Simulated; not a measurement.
# C₂H₆OS+ (doublet): energies up the ladder, part 2 of 2

The task, for C₂H₆OS+ (doublet): energies up the ladder. Charge +1. Spin multiplicity 2.

Gaussian bases. Earlier steps stand in the parts before.

## Step 11: Single point, PBE0-D4/def2-SVP

File input.yaml:

```yaml
crystal:
  periodic: [false, false, false]
  atoms:
    - { symbol: O, position_ang: [-1.56206907, -1.13521832, -0.09075133] }
    - { symbol: C, position_ang: [-0.41159512, -0.99720508, -0.7980265] }
    - { symbol: C, position_ang: [0.10967464, 0.5443885, -0.76923266] }
    - { symbol: S, position_ang: [0.92477171, 0.92838152, 0.72350528] }
    - { symbol: H, position_ang: [-1.44573942, -1.66040755, 0.70750173] }
    - { symbol: H, position_ang: [0.39319462, -1.6728923, -0.50713939] }
    - { symbol: H, position_ang: [-0.62670116, -1.09896585, -1.86819594] }
    - { symbol: H, position_ang: [0.76664206, 0.67644344, -1.62762337] }
    - { symbol: H, position_ang: [-0.78673857, 1.15880496, -0.84694246] }
    - { symbol: H, position_ang: [2.17597034, 0.56920069, 0.36192465] }
magnetization:
  spin_polarized: true
  initial_magnetization: 1
total_charge: 1
basis:
  gaussian: { orbitals: def2-SVP }
hamiltonian:
  xc: pbe0
  dispersion: d4
```

The run is started by

```
$ dft run input.yaml --threads 4 --pin off --max-ram 10240MiB --backend cpu --events-out ev --progress --plain --runs-dir out
```

What it wrote:

```text
Warning: RAYON_NUM_THREADS=4 ignored (pool sized by the plan → 4); use --threads N
Engine: dft, aarch64-unknown-linux-gnu
Functional definition: PBE0
  parameter a = 0.25
  parameter kappa = 0.804
  parameter beta = 0.06672455060314922
  exchange = (1 - a)*pbe_x(kappa = kappa, mu = beta*pi^2/3) + a*exact_x
  correlation = pbe_c(beta = beta)
893 factors; integrals over basis functions are off by at most 1.4e-3 eV
mean field evaluation 1: about -15017.3514 eV, gradient 5.2e1 eV
mean field evaluation 2: about -14914.4519 eV, gradient 1.2e2 eV
mean field evaluation 4: about -15029.0913 eV, gradient 8.6e0 eV
mean field evaluation 8: about -15029.6639 eV, gradient 1.3e0 eV
mean field evaluation 16: about -15029.8986 eV, gradient 3.2e-3 eV
mean field -15029.89861177 eV, -552.3385863515 hartree, gradient 4.4e-5 eV, S^2 0.753936; 0 other end points of the search recorded, 0 dependent functions left out
reference -15029.89863367 eV, -552.3385871563 hartree; 21, 20 occupied and 69, 70 virtual orbitals, 893 factors
Total energy: -15030.02308126 eV, -552.3431605206 hartree
```

Run time: 1.4 s. Hardware: 4 threads of Arm Neoverse V2, shared host; peak memory 0.21 GiB.

## Step 12: Single point, PBE-D4/def2-SVP

Edit input.yaml of step 11 so:

```diff
@@ -20,3 +20,3 @@
 hamiltonian:
-  xc: pbe0
+  xc: pbe
   dispersion: d4
```

The run is started by

```
$ dft run input.yaml --threads 4 --pin off --max-ram 10240MiB --backend cpu --events-out ev --progress --plain --runs-dir out
```

What it wrote, cut to the lines that bear on the results:

```text
Warning: RAYON_NUM_THREADS=4 ignored (pool sized by the plan → 4); use --threads N
[... 6 set-up lines as earlier in the session ...]
1012 factors; their error is unknown
mean field evaluation 1: about -15010.1615 eV, gradient 6.3e1 eV
mean field evaluation 2: about -14860.6645 eV, gradient 1.5e2 eV
mean field evaluation 4: about -15028.0671 eV, gradient 1.3e1 eV
mean field evaluation 8: about -15028.9203 eV, gradient 2.3e-1 eV
mean field evaluation 16: about -15028.8690 eV, gradient 3.8e-3 eV
mean field -15028.86902360 eV, -552.3007496839 hartree, gradient 3.2e-5 eV, S^2 0.751438; 1 other end points of the search recorded, 0 dependent functions left out
reference -15028.86905407 eV, -552.3007508039 hartree; 21, 20 occupied and 69, 70 virtual orbitals, 1012 factors
Total energy: -15029.01802392 eV, -552.3062253448 hartree
```

Run time: 1.2 s. Hardware: 4 threads of Arm Neoverse V2, shared host; peak memory 0.14 GiB.

## Step 13: Single point, CCSD(T)/def2-TZVPP

Edit input.yaml of step 12 so:

```diff
@@ -18,5 +18,6 @@
 basis:
-  gaussian: { orbitals: def2-SVP }
-hamiltonian:
-  xc: pbe
-  dispersion: d4
+  gaussian: { orbitals: def2-TZVPP }
+correlation:
+  method: ccsd_t
+scf:
+  omitted_lower_state_checks: [cluster_reference]
```

The run is started by

```
$ dft run input.yaml --threads 4 --pin off --max-ram 10240MiB --backend cpu --events-out ev --progress --plain --runs-dir out
```

What it wrote, cut to the lines that bear on the results:

```text
Warning: RAYON_NUM_THREADS=4 ignored (pool sized by the plan → 4); use --threads N
[...]
Functional definition: HF
[...]
1289 factors; integrals over basis functions are off by at most 9.2e-4 eV
[...]
mean field -15003.83911605 eV, -551.3809175476 hartree, gradient 2.0e-6 eV, S^2 0.768715; 2 other end points of the search recorded, 0 dependent functions left out
8 core orbitals not correlated: weight in the atoms' cores, before any rotation towards them, 1.000 or more for the frozen orbitals, at most 0.000 for the correlated occupied ones
reference -15003.83911605 eV, -551.3809175476 hartree; 13, 12 occupied and 198, 199 virtual orbitals, 1289 factors
second order -19.88789936 eV of doubles, -0.00000000 eV of singles
cycle   1  -20.47900889 eV  change   -5.9e-1 eV  update   1.0e-1
[...]
cycle  15  -21.15525682 eV  change    9.6e-6 eV  update   2.6e-5
perturbative correction -0.87037163 eV, -0.0319855676 hartree
Total energy: -15025.86474450 eV, -552.1903444636 hartree
Checks for a lower state left out: cluster_reference
```

It took 4.7 min on 4 threads of Arm Neoverse V2, shared host; peak memory 9 GiB.

## Step 14: Single point, MP2/def2-QZVPP

Edit input.yaml of step 13 so:

```diff
@@ -18,5 +18,5 @@
 basis:
-  gaussian: { orbitals: def2-TZVPP }
+  gaussian: { orbitals: def2-QZVPP.json }
 correlation:
-  method: ccsd_t
+  method: mp2
 scf:
```

The run is started by

```
$ dft run input.yaml --threads 4 --pin off --max-ram 10240MiB --backend cpu --events-out ev --progress --plain --runs-dir out
```

What it wrote, cut to the lines that bear on the results:

```text
Warning: RAYON_NUM_THREADS=4 ignored (pool sized by the plan → 4); use --threads N
[...]
[... 1 set-up line as earlier in the session ...]
[...]
2522 factors; integrals over basis functions are off by at most 1.1e-3 eV
[...]
mean field -15004.34781986 eV, -551.3996120676 hartree, gradient 1.9e-6 eV, S^2 0.769182; 2 other end points of the search recorded, 0 dependent functions left out
8 core orbitals not correlated: weight in the atoms' cores, before any rotation towards them, 1.000 or more for the frozen orbitals, at most 0.000 for the correlated occupied ones
reference -15004.34781986 eV, -551.3996120676 hartree; 13, 12 occupied and 400, 401 virtual orbitals, 2522 factors
second order -21.36356870 eV of doubles, -0.00000000 eV of singles
Total energy: -15025.71138855 eV, -552.1847087364 hartree
Checks for a lower state left out: cluster_reference
```

It took 31 s on 4 threads of Arm Neoverse V2, shared host; peak memory 2.4 GiB.

## Step 15: Extrapolation to the basis-set limit

CCSD(T)/CBS estimate, frozen core: MP2 correlation extrapolated, CCSD(T) less MP2 from the smaller set, from def2-TZVPP and def2-QZVPP: mean field -15004.4179 eV, total -15029.0123 eV. The exponents are 7.88 (mean field) and 2.97 (correlation).

## Step 16: The levels compared

| level | O1–C2 (Å) | C2–C3 (Å) | C3–S4 (Å) | rotational constants (MHz) | highest frequency (cm⁻¹) | CPU time |
| --- | --- | --- | --- | --- | --- | --- |
| PBE0-D4/def2-TZVPP | 1.3575 | 1.6276 | 1.7436 | 13868, 3109.8, 2823.2 | 3837 | 3.2 min |

Constants are for the commonest isotopes at the equilibrium geometry; times are CPU times of the relaxations.

## Step 17: Total energies

| level | energy (eV) | CPU time |
| --- | --- | --- |
| PBE-D4/def2-TZVPP | -15037.7821 | 10 s |
| r2SCAN-D4/def2-TZVPP | -15044.2673 | 24 s |
| B3LYP-D4/def2-TZVPP | -15048.0619 | 15 s |
| wB97M-V/def2-TZVPP | -15044.4609 | 47 s |
| B2PLYP/def2-TZVPP | -15040.1988 | 30 s |
| LDA/def2-TZVPP | -14974.8136 | 5.5 s |
| PBE0-D4/def2-SVP | -15030.0231 | 5 s |
| PBE-D4/def2-SVP | -15029.0180 | 4.4 s |
| CCSD(T)/def2-TZVPP | -15025.8647 | 19 min |
| MP2/def2-QZVPP | -15025.7114 | 2 min |
| CCSD(T)/CBS | -15029.0123 | - |

## Step 18: Results

The summary covers parts 1 to 2.

```
                         quantity             value
      O1–C2 at PBE0-D4/def2-TZVPP           1.358 Å
      C2–C3 at PBE0-D4/def2-TZVPP           1.628 Å
      C3–S4 at PBE0-D4/def2-TZVPP           1.744 Å
frequencies at PBE0-D4/def2-TZVPP  130 to 3837 cm⁻¹
            energy at CCSD(T)/CBS     -15029.012 eV
```

What this shows: No mode is imaginary, so the geometry is a minimum. These totals serve in differences with atoms or fragments at the same level; alone they don't rank the methods.
